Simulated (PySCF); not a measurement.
Isomers of C4H6N2.

All values: PBE0/pcSseg-1 (PySCF) at GFN2-xTB geometries, gas phase, one conformer each.

Question: Rank by the lowest Hirshfeld charge on any atom, lowest value first.
A. `[H]/[N:4]=[C:3]([CH:2]=[CH2:1])/[CH:5]=[N:6]\[H]` with C1–C2–C3–N4 0°, C2–C3–C5–N6 180°
B. `[CH:1]#[C:2][CH2:3][NH:4][N:5]=[CH2:6]` with C2–C3–N4–N5 -143°, C3–N4–N5–C6 -167°
C. `[H]/[N:3]=[C:2](/[CH3:1])[CH2:4][C:5]#[N:6]` with C1–C2–C4–C5 66°
D. `[H]/[N:4]=[C:3](\[CH:2]=[CH2:1])[N:5]=[CH2:6]` with C1–C2–C3–N4 -169°, C2–C3–N5–C6 130°

Answer: D (-0.261 e), C (-0.225 e), A (-0.211 e), B (-0.117 e).

Question: Rank by HOMO energy, highest first.
A. `[H]/[N:4]=[C:3](\[CH:2]=[CH2:1])[N:5]=[CH2:6]` with C1–C2–C3–N4 -169°, C2–C3–N5–C6 130°
B. `CC1=NC=CN1`
C. `[H]/[N:3]=[C:2](/[CH3:1])[CH2:4][C:5]#[N:6]` with C1–C2–C4–C5 66°
D. `[H]/[N:4]=[C:3]([CH:2]=[CH2:1])/[CH:5]=[N:6]\[H]` with C1–C2–C3–N4 0°, C2–C3–C5–N6 180°

Answer: B (-6.39 eV), A (-7.35 eV), D (-7.60 eV), C (-7.84 eV).

Question: Rank by dipole moment, lowest first.
A. `[CH:1]#[C:2][CH2:3][NH:4][N:5]=[CH2:6]` with C2–C3–N4–N5 -143°, C3–N4–N5–C6 -167°
B. `Cc1ncc[nH]1`
C. `[H]/[N:3]=[C:2](/[CH3:1])[CH2:4][C:5]#[N:6]` with C1–C2–C4–C5 66°
D. `[H]/[N:4]=[C:3]([CH:2]=[CH2:1])/[CH:5]=[N:6]\[H]` with C1–C2–C3–N4 0°, C2–C3–C5–N6 180°
E. `[H]/[N:4]=[C:3](\[CH:2]=[CH2:1])[N:5]=[CH2:6]` with C1–C2–C3–N4 -169°, C2–C3–N5–C6 130°

Answer: A (1.63 D), E (2.03 D), C (3.33 D), B (3.69 D), D (3.98 D).

All values together:

| SMILES | μ (D) | HOMO (eV) | LUMO (eV) | lowest IAO charge (e) | highest IAO charge (e) | lowest Hirshfeld charge (e) | highest Hirshfeld charge (e) |
| --- | --- | --- | --- | --- | --- | --- | --- |
| [H]/N=C(/C)CC#N | 3.33 | -7.84 | -0.54 | -0.447 (C) | +0.246 (H) | -0.225 (N) | +0.112 (H) |
| Cc1ncc[nH]1 | 3.69 | -6.39 | 0.86 | -0.445 (C) | +0.287 (H) | -0.218 (N) | +0.155 (H) |
| [H]/N=C(\C=C)N=C | 2.03 | -7.35 | -1.35 | -0.484 (N) | +0.256 (C) | -0.261 (N) | +0.114 (C) |
| C#CCNN=C | 1.63 | -6.37 | 0.33 | -0.242 (C) | +0.236 (H) | -0.117 (C) | +0.121 (H) |
| [H]/N=C\C(C=C)=N\[H] | 3.98 | -7.60 | -2.39 | -0.425 (N) | +0.259 (H) | -0.211 (N) | +0.109 (H) |

Conformers: `[H]/[N:3]=[C:2](/[CH3:1])[CH2:4][C:5]#[N:6]` with C1–C2–C4–C5 66°; `[H]/[N:4]=[C:3](\[CH:2]=[CH2:1])[N:5]=[CH2:6]` with C1–C2–C3–N4 -169°, C2–C3–N5–C6 130°; `[CH:1]#[C:2][CH2:3][NH:4][N:5]=[CH2:6]` with C2–C3–N4–N5 -143°, C3–N4–N5–C6 -167°; `[H]/[N:4]=[C:3]([CH:2]=[CH2:1])/[CH:5]=[N:6]\[H]` with C1–C2–C3–N4 0°, C2–C3–C5–N6 180°.

Cost: 5 timed runs behind this (PBE0/pcSseg-1 NMR shielding; inputs of 12 atoms) took 12 to 25 s of wall time each (median 14 s), on one thread of various Arm Neoverse and Intel Xeon processors. The hosts were shared, so the times are rough.
